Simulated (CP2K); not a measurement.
**Si2H5 (SMILES [SiH2][SiH3]) at MNDO**

What is the energy difference between two shapes of Si2H5 at MNDO? 

Program for the calculation: CP2K 2026.2.

3 further runs of the same task are left out: 1 that didn't finish, 2 set aside as unsound or not needed.

## (1) Starting point

Si2H5: 7 atoms, total charge 0, spin state doublet. As SMILES, `[SiH2][SiH3]`. Geometry: relaxed at PBE0-D4/def2-TZVP.

Bond lengths: Si1–Si2 2.324 Å, Si1–H3 1.489 Å, Si1–H4 1.488 Å, Si2–H5 1.487 Å, Si2–H6 1.490 Å, Si2–H7 1.487 Å. Angles: Si1–Si2–H5 109.0°, Si1–Si2–H6 112.7°, Si1–Si2–H7 109.0°, Si2–Si1–H3 114.5°, Si2–Si1–H4 114.5°, H5–Si2–H6 108.5°, H5–Si2–H7 109.1°, H6–Si2–H7 108.5°, H3–Si1–H4 109.9°.

## (2) Energy and gradient at MNDO

Input file molecule.inp:

```
&GLOBAL
  PROJECT_NAME molecule
  RUN_TYPE ENERGY_FORCE
  PRINT_LEVEL MEDIUM
&END

&FORCE_EVAL
  METHOD QS
  &DFT
    CHARGE 0
    MULTIPLICITY 2
    UKS T
    &QS
      METHOD MNDO
      EPS_DEFAULT 1.0E-10
      &SE
        &COULOMB
          CUTOFF [angstrom] 50
          RC_RANGE [angstrom] 0
        &END
        &EXCHANGE
          CUTOFF [angstrom] 50
          RC_RANGE [angstrom] 0
        &END
      &END
    &END
    &POISSON
      PERIODIC NONE
      POISSON_SOLVER ANALYTIC
    &END
    &SCF
      SCF_GUESS ATOMIC
      EPS_SCF 1.0E-06
      MAX_SCF 150
      ADDED_MOS 8
      &DIAGONALIZATION
        ALGORITHM STANDARD
      &END
      &MIXING
        METHOD DIRECT_P_MIXING
        ALPHA 0.4
      &END
    &END
    &PRINT
      &MOMENTS
        PERIODIC F
        REFERENCE COM
        MAX_MOMENT 1
      &END
      &MO ON
        ENERGIES T
        OCCUPATION_NUMBERS T
        NDIGITS 6
        &EACH
          QS_SCF 0
        &END
        ADD_LAST NUMERIC
      &END
      &HIRSHFELD OFF
      &END
    &END
  &END
  &SUBSYS
    &CELL
      ABC [angstrom] 13.3 13.8 12.5
      PERIODIC NONE
    &END
    &COORD
      Si     6.339750     5.779200     6.227750
      Si     6.907250     8.029600     6.356850
      H      6.546750     5.016500     7.489150
      H      4.975750     5.515800     5.693250
      H      6.759350     8.643200     5.010850
      H      6.053550     8.783500     7.317450
      H      8.324250     8.147200     6.791050
    &END
  &END
  &PRINT
    &FORCES ON
    &END
  &END
&END
```

Started as:

```bash
OMP_NUM_THREADS=1 cp2k.psmp -i molecule.inp > molecule.out 2>&1
```

Log (excerpt; [...] marks lines left out):

```text
CP2K| version string:                                       CP2K version 2026.2
[...]
 GLOBAL| Method name                                                        CP2K
[...]
 GLOBAL| Run type                                                   ENERGY_FORCE
[...]
 *** WARNING in qs_environment.F:2191 :: More ADDED_MOs requested for beta ***
 *** spin than available.                                                  ***
 *** WARNING in qs_environment.F:2210 :: More added MOs requested than     ***
 *** available. The full set of unoccupied MOs will be used. Use           ***
 *** 'ADDED_MOS -1' to always use all available MOs and to get rid of this ***
[...]
                             - Atoms:                                          7
[...]
                             - Spherical basis functions:                     13
[...]
 Number of electrons:                                                          7
[...]
     1 P_Mix/Diag. 0.40E+00    0.0     0.38039996        -6.4021780387 -6.40E+00
[...]
    21 DIIS/Diag.  0.36E-06    0.0     0.00000055        -8.9341919314 -5.48E-12
  *** SCF run converged in    21 steps ***
  Core-core repulsion energy [eV]:                            366.17784494304533
  Core Hamiltonian energy [eV]:                              -314.97842155317812
  Two-electron integral energy [eV]:                         -588.62229896630640
  Electronic energy [eV]:                                    -609.28957103633138
  Total energy [eV]:                                         -243.11172609328605
  Atomic reference energy [eV]:                               245.90747567258083
  Heat of formation [kcal/mol]:                                64.47152200740582
[...]
 SE_DIPOLE| Moment [Debye]         -0.26692976      -0.18795462       0.18041526
 SE_DIPOLE| Derivative [a.u.]       0.00000000       0.00000000       0.00000000
 ENERGY| Total FORCE_EVAL ( QS ) energy [hartree]             -8.934191931393874
 FORCES| Atomic forces [hartree/bohr]
 FORCES|   Atom     x               y               z               |f|
 FORCES|      1 -2.88801425E-02  1.48261437E-02  2.94062492E-02   4.38018796E-02
 FORCES|      2  4.54140511E-03  5.60155718E-04 -3.83040530E-03   5.96742319E-03
 FORCES|      3 -2.54775281E-03  1.64254464E-02 -3.45919042E-02   3.83781991E-02
 FORCES|      4  3.67416616E-02  3.93357556E-03  1.03289137E-02   3.83680749E-02
 FORCES|      5  4.06069463E-03 -1.41563422E-02  3.42673441E-02   3.72980178E-02
 FORCES|      6  2.17344774E-02 -2.00038519E-02 -2.46831861E-02   3.84941720E-02
 FORCES|      7 -3.56503434E-02 -1.58512733E-03 -1.08970114E-02   3.73122563E-02
 FORCES| Sum    -1.66533454E-16 -5.55111512E-17 -1.11022302E-16
 FORCES| Total atomic force                                       2.07703709E-16
[...]
```

It took 0.3 s on 1 thread of Arm Neoverse V1, shared host.

## (3) The distorted shape

Input file qs.inp:

```
&GLOBAL
    PROJECT qs
    RUN_TYPE ENERGY_FORCE
    PRINT_LEVEL MEDIUM
&END

&FORCE_EVAL
    METHOD Quickstep
    &DFT
        MULTIPLICITY 2
        SPIN_POLARIZED T
        ! Quickstep
        &QS
            METHOD MNDO
            EPS_DEFAULT 1.0E-10
            &SE
                &COULOMB
                    CUTOFF [angstrom] 50
                    RC_RANGE [angstrom] 0
                &END
                &EXCHANGE
                    CUTOFF [angstrom] 50
                    RC_RANGE [angstrom] 0
                &END
            &END
        &END
        &POISSON
            PERIODIC NONE
            POISSON_SOLVER ANALYTIC
        &END
        &SCF
            SCF_GUESS ATOMIC
            EPS_SCF 1.0E-06
            MAX_SCF 150
            ADDED_MOS 8
            &DIAGONALIZATION
                ALGORITHM STANDARD
            &END
            &MIXING
                METHOD DIRECT_P_MIXING
                ALPHA 0.4
            &END
        &END
        ! extra output
        &PRINT
            &MOMENTS
                PERIODIC F
                REFERENCE COM
                MAX_MOMENT 1
            &END
            &MO ON
                ENERGIES T
                OCCUPATION_NUMBERS T
                NDIGITS 6
                &EACH
                    QS_SCF 0
                &END
                ADD_LAST NUMERIC
            &END
            &HIRSHFELD OFF
            &END
        &END
    &END
    &SUBSYS
        &CELL
            ABC 13.3 13.7 12.4
            PERIODIC NONE
        &END
        &COORD
            Si     6.389663     5.736342     6.111039
            Si     6.930512     7.947008     6.301686
            H      6.556591     4.984774     7.416842
            H      4.982334     5.493185     5.619773
            H      6.761094     8.580643     4.983158
            H      6.076325     8.715226     7.268211
            H      8.317666     8.109296     6.685739
        &END
    &END
    ! extra output
    &PRINT
        &FORCES ON
        &END
    &END
&END
```

Started as:

```bash
OMP_NUM_THREADS=1 cp2k.psmp qs.inp > qs.out
```

Log (excerpt; [...] marks lines left out):

```text
CP2K| version string:                                       CP2K version 2026.2
[...]
 GLOBAL| Method name                                                        CP2K
[...]
 GLOBAL| Run type                                                   ENERGY_FORCE
[...]
                             - Atoms:                                          7
[...]
                             - Spherical basis functions:                     13
[...]
 Number of electrons:                                                          7
[...]
     1 P_Mix/Diag. 0.40E+00    0.0     0.38214200        -6.3989019106 -6.40E+00
[...]
    24 DIIS/Diag.  0.94E-07    0.0     0.00000081        -8.9336467297 -1.49E-12
  *** SCF run converged in    24 steps ***
  Core-core repulsion energy [eV]:                            368.39427792035036
  Core Hamiltonian energy [eV]:                              -314.79155550835372
  Two-electron integral energy [eV]:                         -593.39922562327058
  Electronic energy [eV]:                                    -611.49116831998913
  Total energy [eV]:                                         -243.09689039963868
  Atomic reference energy [eV]:                               245.90747567258083
  Heat of formation [kcal/mol]:                                64.81364125748601
[...]
 SE_DIPOLE| Moment [Debye]         -0.40077242       0.00068383       0.19182208
 SE_DIPOLE| Derivative [a.u.]       0.00000000       0.00000000       0.00000000
 ENERGY| Total FORCE_EVAL ( QS ) energy [hartree]             -8.933646729660044
 FORCES| Atomic forces [hartree/bohr]
 FORCES|   Atom     x               y               z               |f|
 FORCES|      1 -3.76576065E-02  7.22022172E-03  3.82599594E-02   5.41668849E-02
 FORCES|      2 -4.20471010E-03  9.60155402E-03 -5.53609652E-03   1.18540200E-02
 FORCES|      3 -1.41007216E-03  1.82321035E-02 -4.08142125E-02   4.47235714E-02
 FORCES|      4  4.24116871E-02  4.06976149E-03  9.72693486E-03   4.37027164E-02
 FORCES|      5  3.68910932E-03 -1.34543361E-02  2.96199930E-02   3.27409937E-02
 FORCES|      6  2.27679909E-02 -2.27577110E-02 -2.53215616E-02   4.09570055E-02
 FORCES|      7 -2.55963985E-02 -2.91159369E-03 -5.93501657E-03   2.64362897E-02
 FORCES| Sum     3.81639165E-17  1.66533454E-16 -1.11022302E-16
 FORCES| Total atomic force                                       2.03754331E-16
[...]
```

Wall time 0.3 s (1 thread of Arm Neoverse V1, shared host).

## (4) Outcome

Level: MNDO.

| quantity | value |
| --- | --- |
| first shape: total energy | -8.93419 Eh |
| first shape: dipole moment | 0.37 D |
| first shape: HOMO energy (highest over α and β) | -7.79 eV |
| first shape: LUMO energy (lowest over α and β) | -0.14 eV |
| first shape: heat of formation at this unrelaxed shape | 64.5 kcal/mol |
| first shape: largest force on an atom | 2.252 eV/Å |
| distorted shape: total energy | -8.93365 Eh |
| distorted shape: dipole moment | 0.44 D |
| distorted shape: HOMO energy (highest over α and β) | -7.92 eV |
| distorted shape: LUMO energy (lowest over α and β) | -0.23 eV |
| distorted shape: heat of formation at this unrelaxed shape | 64.8 kcal/mol |
| distorted shape: largest force on an atom | 2.785 eV/Å |
| energy change with the atoms displaced | 0.015 eV |

**Reading.** With the atoms displaced the energy rises by 0.01 eV (1.4 kJ/mol). The first shape isn't relaxed at this level, so the change isn't measured from a minimum. The largest force (first shape) is 2.25 eV/Å: the shape isn't a stationary point for this species at this level.
